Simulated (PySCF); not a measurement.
Homolysis of single bonds, series acetyl-X. Gas-phase values, no solvent. One relaxed conformer stands for each flexible species; it need not be the lowest. Strings in code marks are SMILES.

These are PBE-D3(BJ)/def2-TZVP in PySCF values and carry that method's errors. 

| species | dipole moment (D) | highest occupied spin orbital (eV) |
|---|---|---|
| radical fragment (`[CH2]C`) | 0.34 | -4.55 |
| whole molecule (`O=C(O)C` (O–C–O–H torsion 0°)) | – | – |
| whole molecule (`CC(=O)C=O` (O–C–C–O torsion 180°)) | – | – |
| radical fragment (`[SiH3]`) | 0.03 | -5.32 |
| radical fragment (`O=C(C)[S]`) | 2.72 | -6.40 |
| radical fragment (`CS[C]=O` (C–S–C–O torsion 180°)) | – | -4.74 |
| radical fragment (`[SeH]`) | 0.55 | -5.80 |
| radical fragment (`[C-]#[N+]`) | 1.13 | -9.35 |
